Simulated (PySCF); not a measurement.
C5H7O (doublet state).
Cartesian coordinates in Å at the GFN2-xTB level; atoms count from 1:
```xyz
13
C5H7O angstrom
C      1.8036   -0.0973   -0.3589
O      0.7787    0.8490   -0.1739
C     -0.4484    0.4272    0.3167
C     -0.8553   -1.0026    0.0847
C     -1.0499    1.2312    1.4355
C     -1.5203    1.5601    0.2772
H      1.5560   -0.8243   -1.1386
H      2.6780    0.4737   -0.6674
H      2.0290   -0.6276    0.5714
H     -1.8687   -1.1454    0.4492
H     -0.1983   -1.6929    0.6134
H     -0.8254   -1.2445   -0.9789
H     -2.0834    2.0939   -0.4480
```

The hyperfine couplings belong to this conformer and change with its torsions.

Identity: `CO[C@@]1(C)[C]=C1` [radical].

The calculation used PySCF 2.14.0, UKS B3LYP, pcH-1 on C H O, non-relativistic, mean-field spin-orbit, GIAO. The structure is a single GFN2-xTB conformer in the gas phase; no vibrational or solvent corrections. A GFN2-xTB geometry isn't a minimum of the functional, and hyperfine couplings can be far from their values at a DFT geometry. Stability of the SCF solution: not tested.

Problem. The isotropic 13C couplings are +297.9, +24.9, -18.0, -12.3 MHz. Assign them to C3; C4; C5; C6.

Solution. 
```csv
site,a_iso (MHz),ρ(0) (bohr⁻³),position,distance from C5 (Å),spin population,largest |T| (MHz)
C3,+24.9,+0.0221,1 bond from C5,1.50,+0.28,65.5
C4,-12.3,-0.0109,2 bonds from C5,2.62,-0.02,1.1
C5,+297.9,+0.2650,largest spin population,0.00,+0.55,89.5
C6,-18.0,-0.0160,1 bond from C5,1.29,+0.08,33.2
```

Problem. The isotropic 1H couplings, averaged over equivalent nuclei, are +23.7, +17.8, +7.2 MHz. Assign them to H7/H8/H9; H10/H11/H12; H13.

Solution. 
```csv
site,a_iso (MHz),ρ(0) (bohr⁻³),position,distance from C5 (Å),bound to,spin population there,largest |T| (MHz)
H7/H8/H9,+7.2,+0.0016,4 bonds from C5,4.08,C1,0.00,3.6
H10/H11/H12,+23.7,+0.0053,3 bonds from C5,3.11,C4,-0.02,5.2
H13,+17.8,+0.0040,2 bonds from C5,2.32,C6,+0.08,10.8
```

ρ(0) is the spin density at the nucleus and T the dipolar tensor; entries for several nuclei are means. The largest Mulliken spin populations are on C5 (+0.55), C3 (+0.28), O2 (+0.08) and C6 (+0.08).

Nuclei that the bonding pattern makes equivalent are averaged, as if the motion that swaps them (rotation, inversion, ring flip) were fast. The three 1H nuclei of mean +23.7 MHz run from 0.6 to 37.0 MHz in the frozen geometry. The three 1H nuclei of mean +7.2 MHz run from -0.9 to 14.0 MHz in the frozen geometry.

The SMILES `CO[C@@]1(C)[C]=C1` draws the unpaired electron on C5, whose computed spin population is only +0.55.

The run took 31 s (with the writing of density and orbital grids) on Arm Neoverse V2, one thread, shared host with 96 logical CPUs at a one-minute load of 33, and the process peaked at 0.87 GiB of memory.
